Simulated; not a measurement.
in.yaml

```yaml
crystal:
  periodic: [false, false, false]
  atoms:
    - {symbol: N, position_ang: [0.000000, 0.000000, 0.000000]}
    - {symbol: O, position_ang: [0.000000, 0.000000, 1.402844]}
basis:
  gaussian: {orbitals: 6-31G}
magnetization: {spin_polarized: false, initial_magnetization: 3}
hamiltonian: {xc: {name: B3LYP}}
correlation: {method: bccd, electrons: outside_noble_gas}
```

```sh
$ dft run in.yaml --threads 1 --pin off --events-out ev --progress --plain --max-ram 2393MiB
```

The program prints:

```
210 factors; integrals over basis functions are off by at most 9.3e-5 eV
mean field evaluation 1: about -3528.6528 eV, gradient 1.0e1 eV
mean field evaluation 2: about -3528.6497 eV, gradient 1.0e1 eV
mean field evaluation 4: about -3528.9530 eV, gradient 5.0e0 eV
mean field evaluation 8: about -3529.0127 eV, gradient 8.2e-2 eV
mean field evaluation 16: about -3528.3689 eV, gradient 6.4e0 eV
mean field -3529.01276001 eV, -129.6888268797 hartree, gradient 4.1e-6 eV, S^2 3.750000; 2 other end points of the search recorded, 0 dependent functions left out
mean field evaluation 32: about -3513.0770 eV, gradient 5.1e-3 eV
2 core orbitals not correlated: weight in the atoms' cores, before any rotation towards them, 1.000 or more for the frozen orbitals, at most 0.000 for the correlated occupied ones
reference -3512.51642226 eV, -129.0825976489 hartree; 7, 4 occupied and 9, 12 virtual orbitals, 210 factors
second order -4.39899721 eV of doubles, -0.34978718 eV of singles
cycle   1  -4.64909154 eV  change    9.1e-2 eV  update   7.6e-2
cycle   2  -4.80962384 eV  change   -1.6e-1 eV  update   3.0e-2
cycle   3  -4.87497620 eV  change   -6.5e-2 eV  update   1.2e-2
cycle   4  -4.88630445 eV  change   -1.1e-2 eV  update   5.7e-3
cycle   5  -4.89183236 eV  change   -5.5e-3 eV  update   3.4e-3
cycle   6  -4.89313867 eV  change   -1.3e-3 eV  update   1.3e-3
cycle   7  -4.89324771 eV  change   -1.1e-4 eV  update   4.3e-4
cycle   8  -4.89318665 eV  change    6.1e-5 eV  update   1.5e-4
cycle   9  -4.89318603 eV  change    6.2e-7 eV  update   6.1e-5
cycle  10  -4.89320634 eV  change   -2.0e-5 eV  update   2.5e-5
cycle  11  -4.89321895 eV  change   -1.3e-5 eV  update   1.0e-5
Total energy: -3517.40964121 eV, -129.2624201286 hartree
```

Ran on 1 thread of Arm Neoverse V2, shared host: 0.66 s wall, 0.07 GiB peak host memory.
